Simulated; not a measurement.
# BClH2O: an energy map over bond length B2–H5 and angle H5–B2–Cl3

A grid of calculations on BClH₂O, SMILES OBCl, to see where the energy is lowest and how it rises around there.

Program: an electronic-structure code. Level of theory: RHF-MP2, frozen core/def2-TZVP. These are calculated values, not measurements.

### 1 The starting structure

SMILES `OBCl`, 5 atoms, charge 0, spin multiplicity 1.

Atoms are counted from 1 here; the program's logs count them from 0.

Bond lengths: O1–B2 1.350 Å, O1–H4 0.977 Å, B2–Cl3 1.778 Å, B2–H5 1.210 Å. Angles: B2–O1–H4 112.8°, O1–B2–Cl3 121.2°, O1–B2–H5 119.0°, Cl3–B2–H5 119.8°.

Geometry (Å):

```xyz
5
charge 0, multiplicity 1
O    -0.86800   -0.62803   -0.00044
B     0.38059   -0.13431    0.13717
Cl    0.78640    1.51059   -0.40159
H    -1.48312    0.00861   -0.41409
H     1.23403   -0.83058    0.63756
```

This geometry comes from a loose relaxation at PBE in a small basis, which is not shown.

### 2 Geometry optimisation

File input.yaml:

```yaml
crystal:
  periodic: [false, false, false]
  atoms:
    - { symbol: O, position_ang: [-0.868, -0.628027, -0.000436] }
    - { symbol: B, position_ang: [0.380592, -0.134305, 0.137166] }
    - { symbol: Cl, position_ang: [0.786399, 1.510594, -0.401591] }
    - { symbol: H, position_ang: [-1.483117, 0.008614, -0.414094] }
    - { symbol: H, position_ang: [1.234026, -0.830576, 0.637556] }
basis:
  gaussian: { orbitals: def2-TZVP }
hamiltonian:
  xc: hf
output:
  forces: true
correlation:
  method: mp2
relax:
  f_tol: 0.003
  max_steps: 120
```

The run is started by

```bash
$ dft run input.yaml --threads 1 --pin off --max-ram 2560MiB --backend cpu --events-out ev --progress --plain --runs-dir out
```

The log of the run:

```text
Warning: RAYON_NUM_THREADS=1 ignored (pool sized by the plan → 1); use --threads N
The last accepted step is kept in <dir> (removed where the run ends without a failure and the disk answers)
Engine: dft, aarch64-unknown-linux-gnu
Functional definition: HF
  exchange = exact_x
  correlation = 0
these checks for a lower state are left out or cut short: cluster_reference
794 factors; integrals over basis functions are off by at most 2.4e-4 eV
mean field evaluation 1: about -15246.0185 eV, gradient 3.3e1 eV
mean field evaluation 2: about -15246.0186 eV, gradient 3.3e1 eV
mean field evaluation 4: about -15248.1542 eV, gradient 2.6e0 eV
mean field evaluation 8: about -15248.1824 eV, gradient 1.9e-4 eV
mean field -15248.18235455 eV, -560.3603659405 hartree, gradient 2.8e-6 eV, S^2 0.000000; 0 other end points of the search recorded, 0 dependent functions left out
7 core orbitals not correlated: weight in the atoms' cores, before any rotation towards them, 1.000 or more for the frozen orbitals, at most 0.000 for the correlated occupied ones
reference -15248.18235455 eV, -560.3603659405 hartree; 9, 9 occupied and 95, 95 virtual orbitals, 794 factors
second order -14.19849873 eV of doubles, -0.00000000 eV of singles
the calculation of the forces begins
relax step   1: F+E_penalty+E_count = -15262.38085328 eV  Δ(F+E_penalty+E_count) = +0.000e0 eV  max|allowed force component| = 3.977e-1 eV/Å  Δτ_max = 0.0000 Å  (38 SCF iters, accepted)
these checks for a lower state are left out or cut short: starts, cluster_reference, orbital_swaps, neighbouring_geometries, increment
794 factors; integrals over basis functions are off by at most 2.4e-4 eV
mean field evaluation 16: about -15248.2052 eV, gradient 2.0e-2 eV
mean field -15248.20517071 eV, -560.3612044188 hartree, gradient 2.6e-6 eV, S^2 0.000000; 0 other end points of the search recorded, 0 dependent functions left out
7 core orbitals not correlated: weight in the atoms' cores, before any rotation towards them, 1.000 or more for the frozen orbitals, at most 0.000 for the correlated occupied ones
reference -15248.20517071 eV, -560.3612044188 hartree; 9, 9 occupied and 95, 95 virtual orbitals, 794 factors
second order -14.18667108 eV of doubles, -0.00000000 eV of singles
the calculation of the forces begins
relax step   2: F+E_penalty+E_count = -15262.39184178 eV  Δ(F+E_penalty+E_count) = -1.099e-2 eV  max|allowed force component| = 1.162e-1 eV/Å  Δτ_max = 0.0174 Å  (35 SCF iters, accepted)
these checks for a lower state are left out or cut short: starts, cluster_reference, orbital_swaps, neighbouring_geometries, increment
794 factors; integrals over basis functions are off by at most 2.4e-4 eV
mean field -15248.21021505 eV, -560.3613897948 hartree, gradient 2.5e-6 eV, S^2 0.000000; 0 other end points of the search recorded, 0 dependent functions left out
7 core orbitals not correlated: weight in the atoms' cores, before any rotation towards them, 1.000 or more for the frozen orbitals, at most 0.000 for the correlated occupied ones
reference -15248.21021505 eV, -560.3613897948 hartree; 9, 9 occupied and 95, 95 virtual orbitals, 794 factors
second order -14.18260652 eV of doubles, -0.00000000 eV of singles
the calculation of the forces begins
relax step   3: F+E_penalty+E_count = -15262.39282157 eV  Δ(F+E_penalty+E_count) = -9.798e-4 eV  max|allowed force component| = 2.544e-2 eV/Å  Δτ_max = 0.0059 Å  (36 SCF iters, accepted)
these checks for a lower state are left out or cut short: starts, cluster_reference, orbital_swaps, neighbouring_geometries, increment
794 factors; integrals over basis functions are off by at most 2.4e-4 eV
mean field evaluation 32: about -15248.2098 eV, gradient 1.3e-1 eV
mean field -15248.20993215 eV, -560.3613793985 hartree, gradient 2.0e-6 eV, S^2 0.000000; 0 other end points of the search recorded, 0 dependent functions left out
7 core orbitals not correlated: weight in the atoms' cores, before any rotation towards them, 1.000 or more for the frozen orbitals, at most 0.000 for the correlated occupied ones
reference -15248.20993215 eV, -560.3613793985 hartree; 9, 9 occupied and 95, 95 virtual orbitals, 794 factors
second order -14.18289260 eV of doubles, -0.00000000 eV of singles
the calculation of the forces begins
relax step   4: F+E_penalty+E_count = -15262.39282474 eV  Δ(F+E_penalty+E_count) = -3.178e-6 eV  max|allowed force component| = 1.484e-2 eV/Å  Δτ_max = 0.0018 Å  (29 SCF iters, accepted)
these checks for a lower state are left out or cut short: starts, cluster_reference, orbital_swaps, neighbouring_geometries, increment
794 factors; integrals over basis functions are off by at most 2.4e-4 eV
mean field -15248.21084331 eV, -560.3614128832 hartree, gradient 2.3e-6 eV, S^2 0.000000; 0 other end points of the search recorded, 0 dependent functions left out
7 core orbitals not correlated: weight in the atoms' cores, before any rotation towards them, 1.000 or more for the frozen orbitals, at most 0.000 for the correlated occupied ones
reference -15248.21084331 eV, -560.3614128832 hartree; 9, 9 occupied and 95, 95 virtual orbitals, 794 factors
second order -14.18197043 eV of doubles, -0.00000000 eV of singles
the calculation of the forces begins
relax step   5: F+E_penalty+E_count = -15262.39281374 eV  Δ(F+E_penalty+E_count) = +1.101e-5 eV  max|allowed force component| = 4.660e-2 eV/Å  Δτ_max = 0.0014 Å  (29 SCF iters, rejected (line search))
these checks for a lower state are left out or cut short: starts, cluster_reference, orbital_swaps, neighbouring_geometries, increment
794 factors; integrals over basis functions are off by at most 2.4e-4 eV
mean field -15248.21006913 eV, -560.3613844324 hartree, gradient 2.3e-6 eV, S^2 0.000000; 0 other end points of the search recorded, 0 dependent functions left out
7 core orbitals not correlated: weight in the atoms' cores, before any rotation towards them, 1.000 or more for the frozen orbitals, at most 0.000 for the correlated occupied ones
reference -15248.21006913 eV, -560.3613844324 hartree; 9, 9 occupied and 95, 95 virtual orbitals, 794 factors
second order -14.18277077 eV of doubles, -0.00000000 eV of singles
the calculation of the forces begins
relax step   6: F+E_penalty+E_count = -15262.39283989 eV  Δ(F+E_penalty+E_count) = -1.515e-5 eV  max|allowed force component| = 3.895e-3 eV/Å  Δτ_max = 0.0007 Å  (28 SCF iters, accepted)
these checks for a lower state are left out or cut short: starts, cluster_reference, orbital_swaps, neighbouring_geometries, increment
794 factors; integrals over basis functions are off by at most 2.4e-4 eV
mean field -15248.21003610 eV, -560.3613832188 hartree, gradient 7.9e-6 eV, S^2 0.000000; 0 other end points of the search recorded, 0 dependent functions left out
7 core orbitals not correlated: weight in the atoms' cores, before any rotation towards them, 1.000 or more for the frozen orbitals, at most 0.000 for the correlated occupied ones
reference -15248.21003610 eV, -560.3613832188 hartree; 9, 9 occupied and 95, 95 virtual orbitals, 794 factors
second order -14.18280615 eV of doubles, -0.00000000 eV of singles
the calculation of the forces begins
relax step   7: F+E_penalty+E_count = -15262.39284225 eV  Δ(F+E_penalty+E_count) = -2.355e-6 eV  max|allowed force component| = 4.975e-4 eV/Å  Δτ_max = 0.0005 Å  (23 SCF iters, accepted)
these checks for a lower state are left out or cut short: cluster_reference
794 factors; integrals over basis functions are off by at most 2.4e-4 eV
mean field evaluation 64: about -15246.0587 eV, gradient 3.3e1 eV
mean field -15248.21003610 eV, -560.3613832188 hartree, gradient 7.9e-6 eV, S^2 0.000000; 1 other end points of the search recorded, 0 dependent functions left out
7 core orbitals not correlated: weight in the atoms' cores, before any rotation towards them, 1.000 or more for the frozen orbitals, at most 0.000 for the correlated occupied ones
reference -15248.21003610 eV, -560.3613832188 hartree; 9, 9 occupied and 95, 95 virtual orbitals, 794 factors
second order -14.18280615 eV of doubles, -0.00000000 eV of singles
the calculation of the forces begins
Total energy: -15262.39284225 eV, -560.8825917312 hartree
Atom 0 at    -0.866910    -0.625542    -0.000956 Å, force     0.000246    -0.000498    -0.000460 eV/Å
Atom 1 at     0.381569    -0.136742     0.138417 Å, force    -0.000098    -0.000193     0.000126 eV/Å
Atom 2 at     0.789052     1.497559    -0.395735 Å, force     0.000282     0.000145    -0.000144 eV/Å
Atom 3 at    -1.475597     0.004694    -0.410700 Å, force    -0.000236     0.000259     0.000395 eV/Å
Atom 4 at     1.221787    -0.813670     0.627575 Å, force    -0.000194     0.000287     0.000082 eV/Å
Dipole moment:    -0.207945     0.051514    -0.075602 e Å
Checks for a lower state left out: cluster_reference
```

It took 45 s on 1 thread of Arm Neoverse N1, shared host; peak memory 0.21 GiB.

Along the way:

```
step  energy from step 1 (eV)  largest force component (eV/Å)
   1                   0.0000                          0.3977
   2                  -0.0110                          0.1162
   3                  -0.0120                          0.0254
   4                  -0.0120                          0.0148
   5                  -0.0120                          0.0466
   6                  -0.0120                          0.0039
   7                  -0.0120                          0.0005
```

Distances of close pairs at the start and the end, largest changes first:

| bond | before (Å) | after (Å) | change (Å) |
| --- | --- | --- | --- |
| B2–H5 | 1.210 | 1.185 | -0.025 |
| B2–Cl3 | 1.778 | 1.767 | -0.011 |
| O1–H4 | 0.977 | 0.967 | -0.010 |
| O1–B2 | 1.350 | 1.348 | -0.002 |

### 3 Setting up the map

First coordinate, bond length B2–H5: 15 values from 0.971 to 1.777 Å. Second coordinate, angle H5–B2–Cl3: 15 values from 84.3 to 154.3 °.

Nothing else is relaxed (all other coordinates rigid). Energies count from the relaxed molecule at the same level. Points are written as (first, second).

Of the runs on the grid, 3 are shown in the steps below; the others differ only in the two coordinates.

(Continued in part 2 of 2.)
